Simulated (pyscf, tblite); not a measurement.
## Routes from B–Cl (SMILES [B]Cl) [singlet] + HF (SMILES F)

Candidate steps break at most two bonds and form at most two. Each was searched with GFN2-xTB (tblite) first. Optimised with ωB97X-D3(BJ)/def2-SVP in PySCF. MP2 and CC: frozen core, UHF for open shells. ΔMP2 is the change of the MP2 total energy from the triple- to the quadruple-zeta basis. Energies: CCSD(T)/def2-TZVPP + ΔMP2(QZVPP), kcal/mol, from the separated reactants, singlet surface; ΔG‡ with ideal gas, 1 atm, RRHO with modes under 100 cm⁻¹ raised to 100, one conformer, R ln 2 for chiral ones without a mode under 150 cm⁻¹.

```json
[
 {"products": "F–BH–Cl", "type": "insertion", "ΔE‡": "15.1", "ΔE": "-94.6", "ΔG‡ 298 K": "21.6", "ΔG‡ 900 K": "38.7", "ν‡ (cm⁻¹)": "1082i"},
 {"products": "B–F [singlet] + HCl", "type": "four-centre exchange", "ΔE‡": "25.2", "ΔE": "-24.9", "ΔG‡ 298 K": "31.6", "ΔG‡ 900 K": "49.7", "ν‡ (cm⁻¹)": "937i"}
]
```

Row 1: On the reactant side the descent ends in a bound adduct, 8.1 kcal/mol under the separated species and 17.2 kcal/mol under the saddle at ωB97X-D3(BJ)/def2-TZVP. 

Candidates for which no direct saddle was found, with how the search ended (this doesn't prove that none exists):
- BH + F–Cl: products over 85 kcal/mol up at GFN2-xTB; not searched further

Plain bond fissions and candidates not yet searched are not listed, and one of them may be faster. Each barrier is that of the saddle found; lower ones may exist. The CCSD(T) − MP2 part came from the unnamed code, without density fitting, on the same reference.
